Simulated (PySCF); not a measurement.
Excitations are Tamm–Dancoff values on a coarser integration grid. The basis has no diffuse functions, so Rydberg states are missing or too high.

Cartesian coordinates (Å):
```xyz
7

C      0.8011     0.0250    -0.0759
C     -0.5965     0.0513     0.0144
H      1.3600    -0.8372     0.2907
H      1.3831     0.8418    -0.5060
H     -0.9666    -0.9098    -0.4181
H     -0.8616    -0.2076     1.0678
H     -1.1173     0.9254    -0.3617
```
Charge +1, spin multiplicity 1. This is the open (classical) ethyl cation, CH3CH2+, not the hydrogen-bridged form that is the minimum of C2H5+. All values refer to this open structure; the ionisation energy runs from it to the relaxed doublet dication.

Question: What T1 excitation (TDA), total energy and adiabatic ionisation energy (no zero-point term) does PBE0-D3(BJ)/def2-TZVP run with PySCF 2.14.0 give?

Answer: 
- T1 excitation (TDA): 4.43 eV
- total energy: -2143.63 eV
- adiabatic ionisation energy (no zero-point term): 19.55 eV
